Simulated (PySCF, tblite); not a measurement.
# Si₂H₆O: bond homolysis, part 3 of 4

tblite 0.8.0 and PySCF 2.14.0. Atoms count from 0. The steps go on from the part before.

## (27) Single point (Si₂H₅O radical, O[SiH2][SiH2]): M06-2X/def2-TZVP

Geometry: PBE0-D3(BJ)/def2-SVP.

What the job is given:

```
{"job": {"kind": "sp", "xc": "M06-2X", "basis": "def2-TZVP", "grid": 3}, "charge": 0, "multiplicity": 2}
O     -1.867916     0.767581    -0.423452
Si    -0.943583    -0.467496     0.216239
Si     1.329542    -0.086299    -0.163577
H     -1.607350     1.661068    -0.180909
H     -1.437562    -1.708983    -0.445043
H     -1.107994    -0.609090     1.699269
H      1.797082    -0.158365    -1.582662
H      2.267191    -0.829031     0.734917
```

The program printed:

```text
coarse grid: 30368 points
cycle   1  E = -657.0959129356  dE = -1.691e-02  |g| = 4.391e-01  |ddm| = 1.414e+00
cycle   2  E = -657.0566309032  dE =  3.928e-02  |g| = 5.749e-01  |ddm| = 5.239e-01
cycle   3  E = -657.1727042268  dE = -1.161e-01  |g| = 3.366e-02  |ddm| = 3.127e-01
cycle   4  E = -657.1734539841  dE = -7.498e-04  |g| = 1.032e-02  |ddm| = 4.077e-02
cycle   5  E = -657.1735757351  dE = -1.218e-04  |g| = 3.043e-03  |ddm| = 1.669e-02
cycle   6  E = -657.1735983295  dE = -2.259e-05  |g| = 1.227e-03  |ddm| = 8.146e-03
cycle   7  E = -657.1736024752  dE = -4.146e-06  |g| = 3.688e-04  |ddm| = 3.810e-03
final grid: 101488 points
cycle   8  E = -657.1730655397  dE = -6.875e-06  |g| = 1.107e-03  |ddm| = 5.463e-03
cycle   9  E = -657.1730658266  dE = -2.869e-07  |g| = 7.284e-04  |ddm| = 1.100e-03
cycle  10  E = -657.1730659770  dE = -1.504e-07  |g| = 2.853e-04  |ddm| = 4.616e-04
cycle  11  E = -657.1730660132  dE = -3.618e-08  |g| = 6.285e-05  |ddm| = 1.982e-04
cycle  12  E = -657.1730660214  dE = -8.203e-09  |g| = 1.734e-05  |ddm| = 1.674e-04
converged SCF energy = -657.1730660214
```

Run time: 14 s. Hardware: 1 thread of Arm Neoverse V1, shared host; peak memory 0.66 GiB.

## (28) Optimising the geometry with GFN2-xTB

This step treats Si₂H₅O radical, labelled `O[SiH][SiH3]` (the label fixes atoms and charge, not where charge and spin sit).

What the job is given:

```
{"job": {"kind": "relax", "xc": "GFN2-xTB", "basis": "xTB"}, "charge": 0, "multiplicity": 2}
O     -1.881100     0.619600    -0.530900
Si    -0.910800    -0.475600     0.207700
Si     1.385000     0.071900    -0.039500
H     -1.775800     1.562000    -0.302100
H     -1.195500    -0.597300     1.709600
H      1.605100     1.461800     0.466700
H      1.758200     0.052400    -1.497500
H      2.250600    -0.862200     0.722400
```

The program printed:

```text
step      E/eV     max force
  0    -273.41068    1.005
  1    -273.45718    0.652
  2    -273.51875    0.997
  3    -273.54182    0.405
  4    -273.54686    0.190
  5    -273.54997    0.166
  6    -273.55242    0.187
  7    -273.55668    0.207
  8    -273.56004    0.191
  9    -273.56294    0.233
 10    -273.56557    0.235
 11    -273.56901    0.217
 12    -273.57337    0.264
 13    -273.57783    0.218
 14    -273.58063    0.110
 15    -273.58178    0.087
 16    -273.58249    0.088
 17    -273.58374    0.114
 18    -273.58574    0.160
 19    -273.58841    0.155
 20    -273.59039    0.143
 21    -273.59148    0.079
 22    -273.59199    0.087
 23    -273.59257    0.114
 24    -273.59352    0.140
 25    -273.59467    0.125
 26    -273.59547    0.084
 27    -273.59586    0.072
 28    -273.59610    0.078
 29    -273.59667    0.088
 30    -273.59769    0.121
 31    -273.59914    0.161
 32    -273.60057    0.141
 33    -273.60145    0.137
 34    -273.60185    0.045
 35    -273.60223    0.129
 36    -273.60276    0.086
 37    -273.60373    0.092
 38    -273.60387    0.031
 39    -273.60398    0.018
 40    -273.60402    0.019
 41    -273.60405    0.020
 42    -273.60410    0.022
 43    -273.60417    0.024
 44    -273.60425    0.016
 45    -273.60429    0.010
```

Along the way: (not every step is listed)

| step | energy from step 0 (eV) | largest force (eV/Å) |
| --- | --- | --- |
| 0 | 0.0000 | 1.0045 |
| 1 | -0.0465 | 0.6522 |
| 2 | -0.1081 | 0.9967 |
| 3 | -0.1311 | 0.4050 |
| 4 | -0.1362 | 0.1904 |
| 5 | -0.1393 | 0.1655 |
| 6 | -0.1417 | 0.1871 |
| 7 | -0.1460 | 0.2068 |
| 8 | -0.1494 | 0.1908 |
| 11 | -0.1583 | 0.2171 |
| 14 | -0.1699 | 0.1104 |
| 17 | -0.1731 | 0.1144 |
| 20 | -0.1797 | 0.1426 |
| 23 | -0.1819 | 0.1137 |
| 26 | -0.1848 | 0.0837 |
| 29 | -0.1860 | 0.0881 |
| 32 | -0.1899 | 0.1409 |
| 35 | -0.1916 | 0.1288 |
| 38 | -0.1932 | 0.0306 |
| 40 | -0.1933 | 0.0194 |
| 41 | -0.1934 | 0.0200 |
| 42 | -0.1934 | 0.0224 |
| 43 | -0.1935 | 0.0238 |
| 44 | -0.1936 | 0.0164 |
| 45 | -0.1936 | 0.0103 |

Close pairs (by a distance rule), those that changed most:

| bond | before (Å) | after (Å) | change (Å) |
| --- | --- | --- | --- |
| Si1–Si2 | 2.373 | 2.281 | -0.092 |
| Si1–H4 | 1.533 | 1.477 | -0.057 |
| Si2–H6 | 1.505 | 1.467 | -0.038 |
| Si2–H5 | 1.495 | 1.475 | -0.021 |
| O0–H3 | 0.975 | 0.955 | -0.021 |
| Si2–H7 | 1.484 | 1.466 | -0.018 |
| O0–Si1 | 1.639 | 1.637 | -0.002 |

The final coordinates are the input of the step that follows.

## (29) Harmonic vibrations with GFN2-xTB

What the job is given:

```
{"job": {"kind": "ir", "xc": "GFN2-xTB", "basis": "xTB"}, "charge": 0, "multiplicity": 2}
O     -1.764864     0.666807    -0.564599
Si    -0.784471    -0.386389     0.216404
Si     1.423804     0.126352    -0.032535
H     -2.244038     1.379355    -0.147335
H     -1.328148    -0.504006     1.584350
H      1.966696     1.425160     0.406273
H      1.799119     0.013910    -1.446717
H      2.167591    -0.888678     0.720472
```

The program printed:

```text
mode    cm-1     km/mol
  1      81.6      1.08
  2     122.5     72.80
  3     172.2     33.92
  4     364.0     46.79
  5     440.8     33.43
  6     473.5     19.82
  7     497.4      2.32
  8     670.4    293.57
  9     759.2    124.43
 10     786.0    341.67
 11     803.9    430.59
 12     848.4     68.19
 13     867.0    198.09
 14    2110.3    392.53
 15    2136.6    369.19
 16    2211.7    285.72
 17    2218.9    385.83
 18    3604.5     14.21
ZPE 114.655  H(298)-E 134.182  G(298)-E 36.171 kJ/mol  S 328.73 J/(mol K)
```

Which atoms move in the most intense modes:

| cm⁻¹ | km/mol | atoms |
| --- | --- | --- |
| 670 | 293.6 | H4 50 %, H3 39 % |
| 786 | 341.7 | H6 44 %, H7 43 % |
| 804 | 430.6 | H7 41 %, H6 27 %, H5 26 % |
| 867 | 198.1 | O0 42 %, Si1 32 % |
| 2110 | 392.5 | H4 96 % |
| 2137 | 369.2 | H5 95 % |
| 2212 | 285.7 | H6 94 % |
| 2219 | 385.8 | H7 95 % |

## (30) Geometry optimisation at PBE0-D3(BJ)/def2-SVP

This step treats Si2H5O radical, labelled `O[SiH][SiH3]` (the label fixes atoms and charge, not where charge and spin sit).

Settings changed since step 29:

```diff
@@ -1,2 +1,2 @@
-{"job": {"kind": "ir", "xc": "GFN2-xTB", "basis": "xTB"}, "charge": 0, "multiplicity": 2}
+{"job": {"xc": "PBE0", "basis": "def2-SVP", "d3": "d3bj", "grid": 1, "kind": "geom"}, "charge": 0, "multiplicity": 2}
 O     -1.764864     0.666807    -0.564599
```

The program printed:

```text
step   0  E = -656.61892157  max force = 0.020036
step   1  E = -656.62425028  max force = 0.003977
step   2  E = -656.62525748  max force = 0.002945
step   3  E = -656.62516530  max force = 0.010565
step   4  E = -656.62601077  max force = 0.001103
step   5  E = -656.62612036  max force = 0.000575
step   6  E = -656.62615069  max force = 0.000322
step   7  E = -656.62615275  max force = 0.000062
optimisation converged
```

Run time: 19 s. Hardware: 1 thread of Arm Neoverse V1, shared host.

The steps of the relaxation: (the energy doesn't fall at every step)

| step | energy from step 0 (eV) | largest force component (eV/Å) |
| --- | --- | --- |
| 0 | 0.0000 | 1.0303 |
| 1 | -0.1450 | 0.2045 |
| 2 | -0.1724 | 0.1514 |
| 3 | -0.1699 | 0.5433 |
| 4 | -0.1929 | 0.0567 |
| 5 | -0.1959 | 0.0296 |
| 6 | -0.1967 | 0.0166 |
| 7 | -0.1968 | 0.0032 |

Distances of close pairs at the start and the end, largest changes first:

| bond | before (Å) | after (Å) | change (Å) |
| --- | --- | --- | --- |
| Si1–Si2 | 2.281 | 2.339 | +0.058 |
| O0–Si1 | 1.637 | 1.677 | +0.039 |
| Si1–H4 | 1.477 | 1.508 | +0.031 |
| Si2–H7 | 1.466 | 1.496 | +0.030 |
| Si2–H6 | 1.467 | 1.494 | +0.027 |
| Si2–H5 | 1.475 | 1.498 | +0.023 |
| O0–H3 | 0.955 | 0.962 | +0.008 |

The final coordinates are the input of the step that follows.

| at the end point | value |
| --- | --- |
| point group (found at 0.08 Å tolerance) | C1 |
| rotational constants (GHz, main isotopes) | 17.158, 3.390, 2.972 |
| dipole moment (D) | 1.44 |
| ⟨S²⟩ | 0.753 |

## (31) Harmonic vibrations (Si2H5O radical, O[SiH][SiH3]): PBE0-D3(BJ)/def2-SVP

What the job is given:

```
{"job": {"xc": "PBE0", "basis": "def2-SVP", "d3": "d3bj", "grid": 2, "kind": "hessian"}, "charge": 0, "multiplicity": 2}
O     -1.673419     0.932058    -0.431869
Si    -0.795556    -0.267030     0.344298
Si     1.469780     0.067871    -0.129862
H     -2.599483     1.014531    -0.182989
H     -1.067044    -0.252870     1.827604
H      1.984232     1.388848     0.353953
H      1.694686    -0.025271    -1.604066
H      2.235005    -1.024505     0.548109
```

The program printed:

```text
coarse grid: 7440 points
cycle   1  E = -656.4488651483  dE = -1.155e-02  |g| = 4.786e-01  |ddm| = 1.860e+00
cycle   2  E = -656.2131972349  dE =  2.357e-01  |g| = 8.841e-01  |ddm| = 1.158e+00
cycle   3  E = -656.5387907795  dE = -3.256e-01  |g| = 4.630e-02  |ddm| = 8.807e-01
cycle   4  E = -656.5400521907  dE = -1.261e-03  |g| = 8.537e-03  |ddm| = 7.181e-02
cycle   5  E = -656.5401137012  dE = -6.151e-05  |g| = 1.795e-03  |ddm| = 1.554e-02
cycle   6  E = -656.5401184423  dE = -4.741e-06  |g| = 7.606e-04  |ddm| = 4.884e-03
final grid: 61920 points
cycle   7  E = -656.6261576228  dE = -6.782e-06  |g| = 2.651e-03  |ddm| = 7.869e-03
cycle   8  E = -656.6261534188  dE =  4.204e-06  |g| = 4.252e-03  |ddm| = 5.574e-03
cycle   9  E = -656.6261604754  dE = -7.057e-06  |g| = 1.557e-04  |ddm| = 3.357e-03
cycle  10  E = -656.6261604930  dE = -1.757e-08  |g| = 4.276e-05  |ddm| = 2.998e-04
cycle  11  E = -656.6261604952  dE = -2.230e-09  |g| = 8.573e-06  |ddm| = 1.093e-04
cycle  12  E = -656.6261604954  dE = -1.786e-10  |g| = 2.776e-06  |ddm| = 3.690e-05
cycle  13  E = -656.6261604954  dE = -1.296e-11  |g| = 8.203e-07  |ddm| = 1.019e-05
converged SCF energy = -656.6261604954

mode    cm-1
  1     103.8
  2     150.6
  3     222.5
  4     401.7
  5     417.4
  6     517.5
  7     631.2
  8     735.7
  9     821.1
 10     856.6
 11     906.6
 12     925.7
 13     936.0
 14    2139.2
 15    2206.3
 16    2224.9
 17    2236.1
 18    3918.5
ZPE 121.729  H(298)-E 140.142  G(298)-E 44.143 kJ/mol  S 321.98 J/(mol K)
```

It took 85 s on 1 thread of Arm Neoverse V1, shared host; peak memory 1.2 GiB.

Zero-point energy 121.73 kJ/mol (xTB gave 114.66).

## (32) Single point (Si₂H₅O radical, O[SiH][SiH3]): M06-2X/def2-TZVP

Geometry: PBE0-D3(BJ)/def2-SVP.

Settings changed since step 31:

```diff
@@ -1,2 +1,2 @@
-{"job": {"xc": "PBE0", "basis": "def2-SVP", "d3": "d3bj", "grid": 2, "kind": "hessian"}, "charge": 0, "multiplicity": 2}
+{"job": {"kind": "sp", "xc": "M06-2X", "basis": "def2-TZVP", "grid": 3}, "charge": 0, "multiplicity": 2}
 O     -1.673419     0.932058    -0.431869
```

The program printed:

```text
coarse grid: 30368 points
cycle   1  E = -657.0942119452  dE = -3.013e-02  |g| = 4.352e-01  |ddm| = 1.453e+00
cycle   2  E = -657.0448938048  dE =  4.932e-02  |g| = 5.916e-01  |ddm| = 5.075e-01
cycle   3  E = -657.1699525328  dE = -1.251e-01  |g| = 3.650e-02  |ddm| = 3.038e-01
cycle   4  E = -657.1708960399  dE = -9.435e-04  |g| = 1.019e-02  |ddm| = 4.855e-02
cycle   5  E = -657.1710440012  dE = -1.480e-04  |g| = 3.036e-03  |ddm| = 2.245e-02
cycle   6  E = -657.1710681110  dE = -2.411e-05  |g| = 1.147e-03  |ddm| = 9.790e-03
cycle   7  E = -657.1710711368  dE = -3.026e-06  |g| = 4.115e-04  |ddm| = 3.398e-03
final grid: 101488 points
cycle   8  E = -657.1706457138  dE = -6.553e-06  |g| = 1.056e-03  |ddm| = 5.873e-03
cycle   9  E = -657.1706459991  dE = -2.853e-07  |g| = 6.445e-04  |ddm| = 1.070e-03
cycle  10  E = -657.1706461131  dE = -1.141e-07  |g| = 2.792e-04  |ddm| = 4.154e-04
cycle  11  E = -657.1706461474  dE = -3.428e-08  |g| = 7.217e-05  |ddm| = 1.811e-04
cycle  12  E = -657.1706461557  dE = -8.269e-09  |g| = 2.004e-05  |ddm| = 1.385e-04
converged SCF energy = -657.1706461557
```

Run time: 13 s. Hardware: 1 thread of Arm Neoverse V1, shared host; peak memory 0.65 GiB.

## (33) Relaxing the molecule with GFN2-xTB

This step treats Si2H5O radical, labelled `[O][SiH2][SiH3]` (the label fixes atoms and charge, not where charge and spin sit).

What the job is given:

```
{"job": {"kind": "relax", "xc": "GFN2-xTB", "basis": "xTB"}, "charge": 0, "multiplicity": 2}
O     -1.881100     0.619600    -0.530900
Si    -0.910800    -0.475600     0.207700
Si     1.385000     0.071900    -0.039500
H     -1.191100    -1.785200    -0.427300
H     -1.195500    -0.597300     1.709600
H      1.605100     1.461800     0.466700
H      1.758200     0.052400    -1.497500
H      2.250600    -0.862200     0.722400
```

The program printed:

```text
step      E/eV     max force
  0    -273.44164    5.187
  1    -273.85689    1.953
  2    -273.93291    1.236
  3    -274.03424    1.047
  4    -274.05769    0.621
  5    -274.11132    0.305
  6    -274.11421    0.154
  7    -274.11616    0.118
  8    -274.11750    0.162
  9    -274.12028    0.240
 10    -274.12321    0.249
 11    -274.12588    0.167
 12    -274.12746    0.104
 13    -274.12862    0.151
 14    -274.13046    0.198
 15    -274.13331    0.211
 16    -274.13601    0.169
 17    -274.13769    0.087
 18    -274.13834    0.054
 19    -274.13851    0.045
 20    -274.13864    0.039
 21    -274.13877    0.037
 22    -274.13890    0.041
 23    -274.13901    0.031
 24    -274.13905    0.013
 25    -274.13907    0.013
 26    -274.13907    0.012
 27    -274.13909    0.019
 28    -274.13912    0.027
 29    -274.13916    0.025
 30    -274.13919    0.012
 31    -274.13920    0.008
```

The steps of the relaxation:

| step | energy from step 0 (eV) | largest force (eV/Å) |
| --- | --- | --- |
| 0 | 0.0000 | 5.1870 |
| 1 | -0.4153 | 1.9529 |
| 2 | -0.4913 | 1.2357 |
| 3 | -0.5926 | 1.0474 |
| 4 | -0.6160 | 0.6206 |
| 5 | -0.6697 | 0.3046 |
| 6 | -0.6726 | 0.1545 |
| 7 | -0.6745 | 0.1181 |
| 8 | -0.6759 | 0.1625 |
| 9 | -0.6786 | 0.2397 |
| 10 | -0.6816 | 0.2490 |
| 11 | -0.6842 | 0.1672 |
| 12 | -0.6858 | 0.1036 |
| 13 | -0.6870 | 0.1508 |
| 14 | -0.6888 | 0.1978 |
| 15 | -0.6917 | 0.2105 |
| 16 | -0.6944 | 0.1693 |
| 17 | -0.6961 | 0.0873 |
| 18 | -0.6967 | 0.0539 |
| 19 | -0.6969 | 0.0448 |
| 20 | -0.6970 | 0.0392 |
| 21 | -0.6971 | 0.0369 |
| 22 | -0.6973 | 0.0412 |
| 23 | -0.6974 | 0.0308 |
| 24 | -0.6974 | 0.0133 |
| 25 | -0.6974 | 0.0130 |
| 26 | -0.6974 | 0.0119 |
| 27 | -0.6975 | 0.0189 |
| 28 | -0.6975 | 0.0266 |
| 29 | -0.6975 | 0.0255 |
| 30 | -0.6975 | 0.0115 |
| 31 | -0.6976 | 0.0083 |

Distances of close pairs at the start and the end, largest changes first:

| bond | before (Å) | after (Å) | change (Å) |
| --- | --- | --- | --- |
| Si1–Si2 | 2.373 | 2.512 | +0.138 |
| O0–Si1 | 1.639 | 1.516 | -0.123 |
| Si1–H4 | 1.533 | 1.468 | -0.066 |
| Si2–H6 | 1.505 | 1.453 | -0.052 |
| Si2–H5 | 1.495 | 1.452 | -0.043 |
| Si2–H7 | 1.484 | 1.459 | -0.025 |
| Si1–H3 | 1.482 | 1.468 | -0.014 |

The next job starts from the end point, and lists it.

## (34) Harmonic vibrations with GFN2-xTB

What the job is given:

```
{"job": {"kind": "ir", "xc": "GFN2-xTB", "basis": "xTB"}, "charge": 0, "multiplicity": 2}
O     -1.703445     0.694975    -0.516917
Si    -1.060988    -0.475959     0.200757
Si     1.365821     0.113921    -0.064485
H     -0.995757    -1.820691    -0.384861
H     -1.066544    -0.600361     1.663352
H      1.542718     1.448860     0.479131
H      1.669238     0.021693    -1.482674
H      2.069328    -0.897035     0.716882
```

The program printed:

```text
mode    cm-1     km/mol
  1      48.6      1.96
  2     131.9     21.66
  3     213.2     15.39
  4     312.4      4.27
  5     333.8      3.43
  6     393.4      7.67
  7     591.9    110.03
  8     673.3    498.24
  9     697.9    110.39
 10     742.8    180.55
 11     749.7    168.68
 12     855.6    118.88
 13    1331.0    152.40
 14    2156.9    414.86
 15    2202.2    103.18
 16    2301.6    205.09
 17    2353.2    203.95
 18    2368.6    347.31
ZPE 110.403  H(298)-E 130.351  G(298)-E 31.421 kJ/mol  S 331.81 J/(mol K)
```

The strongest bands and the atoms that carry them (share of the mass-weighted mode):

| cm⁻¹ | km/mol | atoms |
| --- | --- | --- |
| 673 | 498.2 | H7 27 %, H6 27 %, H5 26 % |
| 743 | 180.6 | H7 59 %, H6 24 %, H5 12 % |
| 750 | 168.7 | H5 50 %, H6 38 % |
| 1331 | 152.4 | O0 64 %, Si1 35 % |
| 2157 | 414.9 | H3 51 %, H4 45 % |
| 2302 | 205.1 | H7 94 % |
| 2353 | 203.9 | H6 77 %, H5 18 % |
| 2369 | 347.3 | H5 77 %, H6 18 % |

## (35) Optimising the geometry at PBE0-D3(BJ)/def2-SVP

This step treats Si₂H₅O radical, labelled `[O][SiH2][SiH3]` (the label fixes atoms and charge, not where charge and spin sit).

Settings changed since step 34:

```diff
@@ -1,2 +1,2 @@
-{"job": {"kind": "ir", "xc": "GFN2-xTB", "basis": "xTB"}, "charge": 0, "multiplicity": 2}
+{"job": {"xc": "PBE0", "basis": "def2-SVP", "d3": "d3bj", "grid": 1, "kind": "geom"}, "charge": 0, "multiplicity": 2}
 O     -1.703445     0.694975    -0.516917
```

The program printed:

```text
step   0  E = -656.57377946  max force = 0.057162
step   1  E = -656.58451442  max force = 0.026334
step   2  E = -656.58642061  max force = 0.009349
step   3  E = -656.58677423  max force = 0.008210
step   4  E = -656.58714281  max force = 0.002704
step   5  E = -656.58726997  max force = 0.001492
step   6  E = -656.58724618  max force = 0.001875
step   7  E = -656.58730690  max force = 0.000482
step   8  E = -656.58731243  max force = 0.000309
optimisation converged
```

It took 25 s on 1 thread of Arm Neoverse V1, shared host.

The steps of the relaxation:

| step | energy from step 0 (eV) | largest force component (eV/Å) |
| --- | --- | --- |
| 0 | 0.0000 | 2.9394 |
| 1 | -0.2921 | 1.3541 |
| 2 | -0.3440 | 0.4807 |
| 3 | -0.3536 | 0.4222 |
| 4 | -0.3636 | 0.1390 |
| 5 | -0.3671 | 0.0767 |
| 6 | -0.3664 | 0.0964 |
| 7 | -0.3681 | 0.0248 |
| 8 | -0.3683 | 0.0159 |

Distances of close pairs at the start and the end, largest changes first:

| bond | before (Å) | after (Å) | change (Å) |
| --- | --- | --- | --- |
| Si1–Si2 | 2.512 | 2.389 | -0.122 |
| O0–Si1 | 1.516 | 1.631 | +0.115 |
| Si2–H7 | 1.459 | 1.497 | +0.039 |
| Si2–H5 | 1.452 | 1.489 | +0.037 |
| Si2–H6 | 1.453 | 1.489 | +0.036 |
| Si1–H4 | 1.468 | 1.495 | +0.027 |
| Si1–H3 | 1.468 | 1.495 | +0.027 |

The final coordinates are the input of the step that follows.

| at the end point | value |
| --- | --- |
| rotational constants (GHz, main isotopes) | 13.287, 4.025, 3.337 |
| dipole moment (D) | 2.15 |
| ⟨S²⟩ | 0.759 |

## (36) Harmonic vibrations (Si2H5O radical, [O][SiH2][SiH3]): PBE0-D3(BJ)/def2-SVP

What the job is given:

```
{"job": {"xc": "PBE0", "basis": "def2-SVP", "d3": "d3bj", "grid": 2, "kind": "hessian"}, "charge": 0, "multiplicity": 2}
O     -1.557129     0.624765    -0.435472
Si    -0.897150    -0.639811     0.355381
Si     1.285586     0.186919    -0.154542
H     -1.081852    -1.993283    -0.251532
H     -1.098346    -0.697798     1.835298
H      1.424205     1.561680     0.399839
H      1.469433     0.176028    -1.632178
H      2.274489    -0.731628     0.493698
```

The program printed:

```text
coarse grid: 7440 points
cycle   1  E = -656.2371073484  dE =  6.997e-02  |g| = 6.912e-01  |ddm| = 1.799e+00
cycle   2  E = -652.7319324923  dE =  3.505e+00  |g| = 2.363e+00  |ddm| = 4.426e+00
cycle   3  E = -656.4806219614  dE = -3.749e+00  |g| = 1.662e-01  |ddm| = 4.133e+00
cycle   4  E = -656.4876535808  dE = -7.032e-03  |g| = 1.434e-01  |ddm| = 2.271e-01
cycle   5  E = -656.4954337747  dE = -7.780e-03  |g| = 8.983e-02  |ddm| = 1.051e-01
cycle   6  E = -656.4999301959  dE = -4.496e-03  |g| = 1.153e-02  |ddm| = 1.346e-01
cycle   7  E = -656.5000274702  dE = -9.727e-05  |g| = 4.231e-03  |ddm| = 2.886e-02
cycle   8  E = -656.5000377961  dE = -1.033e-05  |g| = 6.968e-04  |ddm| = 5.787e-03
cycle   9  E = -656.5000389700  dE = -1.174e-06  |g| = 5.821e-04  |ddm| = 2.298e-03
final grid: 61920 points
cycle  10  E = -656.5872767093  dE = -7.653e-07  |g| = 4.205e-03  |ddm| = 8.498e-03
cycle  11  E = -656.5872520368  dE =  2.467e-05  |g| = 8.595e-03  |ddm| = 1.090e-02
cycle  12  E = -656.5872848462  dE = -3.281e-05  |g| = 1.779e-04  |ddm| = 7.591e-03
cycle  13  E = -656.5872849132  dE = -6.698e-08  |g| = 1.855e-04  |ddm| = 5.092e-04
cycle  14  E = -656.5872849558  dE = -4.257e-08  |g| = 5.519e-05  |ddm| = 4.407e-04
cycle  15  E = -656.5872849617  dE = -5.864e-09  |g| = 1.605e-05  |ddm| = 1.844e-04
cycle  16  E = -656.5872849627  dE = -1.047e-09  |g| = 8.609e-06  |ddm| = 7.692e-05
cycle  17  E = -656.5872849630  dE = -3.076e-10  |g| = 4.141e-06  |ddm| = 4.318e-05
cycle  18  E = -656.5872849631  dE = -1.143e-10  |g| = 2.576e-06  |ddm| = 2.466e-05
cycle  19  E = -656.5872849632  dE = -7.947e-11  |g| = 1.655e-06  |ddm| = 2.777e-05
converged SCF energy = -656.5872849632

mode    cm-1
  1      94.4
  2     103.7
  3     353.3
  4     386.0
  5     473.2
  6     577.7
  7     662.3
  8     679.1
  9     827.3
 10     908.7
 11     924.6
 12     925.8
 13     986.2
 14    2209.7
 15    2218.1
 16    2225.0
 17    2258.0
 18    2272.8
ZPE 114.159  H(298)-E 132.168  G(298)-E 36.835 kJ/mol  S 319.75 J/(mol K)
```

Wall time 87 s (1 thread of Arm Neoverse V1, shared host); peak memory 1.2 GiB.

Zero-point energy 114.16 kJ/mol (xTB gave 110.40).

[end of part 3 of 4]
